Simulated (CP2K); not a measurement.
# BH2Cl (SMILES BCl): AM1

Aim: the vertical singlet–triplet gap of BH2Cl at AM1, from 2 runs. 

The results are computed with CP2K 2026.2.

3 further runs of the same task are left out: 1 that didn't finish, 2 set aside as unsound or not needed. Runs told in other sessions of the task aren't counted.

## (1) The structure to begin with

BH2Cl: 4 atoms, total charge 0, spin state singlet. SMILES: `BCl`. The shape is that of a PBE0-D4/def2-TZVP optimisation.

Bond lengths: B1–Cl2 1.733 Å, B1–H3 1.190 Å, B1–H4 1.190 Å. Angles: Cl2–B1–H3 118.1°, Cl2–B1–H4 118.1°, H3–B1–H4 123.7°.

## (2) The energy at AM1

Input file run.inp:

```
&FORCE_EVAL
 METHOD QS
 &DFT
  CHARGE 0
  MULTIPLICITY 1
  ! Quickstep
  &QS
   METHOD AM1
   EPS_DEFAULT 1.0E-10
   &SE
    &COULOMB
     CUTOFF [angstrom] 50
     RC_RANGE [angstrom] 0
    &END COULOMB
    &EXCHANGE
     CUTOFF [angstrom] 50
     RC_RANGE [angstrom] 0
    &END EXCHANGE
   &END SE
  &END QS
  &POISSON
   PERIODIC NONE
   POISSON_SOLVER ANALYTIC
  &END POISSON
  &SCF
   SCF_GUESS ATOMIC
   EPS_SCF 1.0E-06
   MAX_SCF 100
   ADDED_MOS 2
   &DIAGONALIZATION
    ALGORITHM STANDARD
   &END DIAGONALIZATION
   &MIXING
    METHOD DIRECT_P_MIXING
    ALPHA 0.4
   &END MIXING
  &END SCF
  ! extra output
  &PRINT
   &MOMENTS
    PERIODIC F
    REFERENCE COM
    MAX_MOMENT 1
   &END MOMENTS
   &MO ON
    ENERGIES T
    OCCUPATION_NUMBERS T
    NDIGITS 6
    &EACH
     QS_SCF 0
    &END EACH
    ADD_LAST NUMERIC
   &END MO
   &HIRSHFELD OFF
   &END HIRSHFELD
  &END PRINT
 &END DFT
 &SUBSYS
  &CELL
   ABC [angstrom] 10.5 9.4 9.6
   PERIODIC NONE
  &END CELL
  &COORD
   UNIT bohr
   B     -0.2205310     0.0410071    -0.1422964
   Cl     2.5794762    -0.7470087     1.3628705
   H     -2.0904150    -1.0573018     0.4542902
   H     -0.1636503     1.6493530    -1.7132257
  &END COORD
  &TOPOLOGY
   &CENTER_COORDINATES
   &END CENTER_COORDINATES
  &END TOPOLOGY
 &END SUBSYS
&END FORCE_EVAL
&GLOBAL
 PROJECT_NAME run
 RUN_TYPE ENERGY
 PRINT_LEVEL MEDIUM
&END GLOBAL
```

Command:

```sh
OMP_NUM_THREADS=1 cp2k.psmp -i run.inp -o run.out
```

Output:

```text
CP2K| version string:                                       CP2K version 2026.2
[...]
 GLOBAL| Method name                                                        CP2K
[...]
 GLOBAL| Run type                                                         ENERGY
[...]
                             - Atoms:                                          4
[...]
                             - Spherical basis functions:                     10
[...]
 Number of electrons:                                                         12
[...]
     1 P_Mix/Diag. 0.40E+00    0.0     0.63641317       -15.1965604565 -1.52E+01
[...]
    14 DIIS/Diag.  0.25E-06    0.0     0.00000031       -17.3160846149 -8.34E-12
  *** SCF run converged in    14 steps ***
  Core-core repulsion energy [eV]:                            284.60754780179343
  Core Hamiltonian energy [eV]:                              -749.10017353633907
  Two-electron integral energy [eV]:                          -13.40399922604883
  Electronic energy [eV]:                                    -755.80217314936340
  Total energy [eV]:                                         -471.19462534757002
  Atomic reference energy [eV]:                               470.36889652150046
  Heat of formation [kcal/mol]:                               -19.04176059842993
[...]
 SE_DIPOLE| Moment [Debye]          1.04645975      -0.29461475       0.56265392
 SE_DIPOLE| Derivative [a.u.]       0.00000000       0.00000000       0.00000000
 ENERGY| Total FORCE_EVAL ( QS ) energy [hartree]            -17.316084614860213
[...]
```

Run time: 0.76 s. Hardware: 1 thread of Intel Xeon 6975P-C (Granite Rapids), shared host; peak memory 0.19 GiB.

## (3) The triplet, same level

Input file mol.inp:

```
&GLOBAL
   PROJECT mol
   RUN_TYPE ENERGY
   PRINT_LEVEL MEDIUM
&END

&FORCE_EVAL
   METHOD Quickstep
   &DFT
      MULTIPLICITY 3
      SPIN_POLARIZED T
      &QS
         METHOD AM1
         EPS_DEFAULT 1.0E-10
         &SE
            &COULOMB
               CUTOFF [angstrom] 50
               RC_RANGE [angstrom] 0
            &END
            &EXCHANGE
               CUTOFF [angstrom] 50
               RC_RANGE [angstrom] 0
            &END
         &END
      &END
      ! cluster boundary conditions
      &POISSON
         PERIODIC NONE
         POISSON_SOLVER ANALYTIC
      &END
      ! SCF settings
      &SCF
         SCF_GUESS ATOMIC
         EPS_SCF 1.0E-06
         MAX_SCF 100
         ADDED_MOS 2
         &DIAGONALIZATION
            ALGORITHM STANDARD
         &END
         &MIXING
            METHOD DIRECT_P_MIXING
            ALPHA 0.4
         &END
      &END
      &PRINT
         &MOMENTS
            PERIODIC F
            REFERENCE COM
            MAX_MOMENT 1
         &END
         &MO ON
            ENERGIES T
            OCCUPATION_NUMBERS T
            NDIGITS 6
            &EACH
               QS_SCF 0
            &END
            ADD_LAST NUMERIC
         &END
         &HIRSHFELD OFF
         &END
      &END
   &END
   ! atoms, cell and kinds
   &SUBSYS
      ! box in angstrom
      &CELL
         ABC 10.5 9.4 9.6
         PERIODIC NONE
      &END
      &COORD
         UNIT bohr
         B     -0.2205310     0.0410071    -0.1422964
         Cl     2.5794762    -0.7470087     1.3628705
         H     -2.0904150    -1.0573018     0.4542902
         H     -0.1636503     1.6493530    -1.7132257
      &END
      &TOPOLOGY
         &CENTER_COORDINATES
         &END
      &END
   &END
&END
```

Command:

```sh
OMP_NUM_THREADS=1 cp2k.psmp -i mol.inp -o mol.out
```

Output:

```text
CP2K| version string:                                       CP2K version 2026.2
[...]
 GLOBAL| Method name                                                        CP2K
[...]
 GLOBAL| Run type                                                         ENERGY
[...]
                             - Atoms:                                          4
[...]
                             - Spherical basis functions:                     10
[...]
 Number of electrons:                                                          7
[...]
     1 P_Mix/Diag. 0.40E+00    0.0     0.60018051       -15.1965604565 -1.52E+01
[...]
    19 DIIS/Diag.  0.24E-06    0.0     0.00000062       -17.1566423241 -9.24E-12
  *** SCF run converged in    19 steps ***
  Core-core repulsion energy [eV]:                            284.60754780179343
  Core Hamiltonian energy [eV]:                              -738.98261271566059
  Two-electron integral energy [eV]:                          -24.96183011215557
  Electronic energy [eV]:                                    -751.46352777173843
  Total energy [eV]:                                         -466.85597996994500
  Atomic reference energy [eV]:                               470.36889652150046
  Heat of formation [kcal/mol]:                                81.00978658500468
[...]
 SE_DIPOLE| Moment [Debye]          0.55197522      -0.15539872       0.29663753
 SE_DIPOLE| Derivative [a.u.]       0.00000000       0.00000000       0.00000000
 ENERGY| Total FORCE_EVAL ( QS ) energy [hartree]            -17.156642324071328
[...]
```

Run time: 0.78 s. Hardware: 1 thread of Intel Xeon 6975P-C (Granite Rapids), shared host; peak memory 0.19 GiB.

## (4) Outcome

At AM1:

| quantity | value |
| --- | --- |
| singlet: total energy | -17.31608 Eh |
| singlet: dipole moment | 1.22 D |
| singlet: HOMO energy | -11.04 eV |
| singlet: LUMO energy | 1.07 eV |
| singlet: HOMO–LUMO gap | 12.10 eV |
| singlet: heat of formation | -19.0 kcal/mol |
| triplet: total energy | -17.15664 Eh |
| triplet: dipole moment | 0.65 D |
| triplet: HOMO energy (highest over α and β) | -6.80 eV |
| triplet: LUMO energy (lowest over α and β) | -3.23 eV |
| triplet: heat of formation | 81.0 kcal/mol |
| vertical energy of the triplet above the singlet | 4.339 eV |

What this shows: At this shape the triplet lies 4.34 eV (419 kJ/mol) above the singlet.
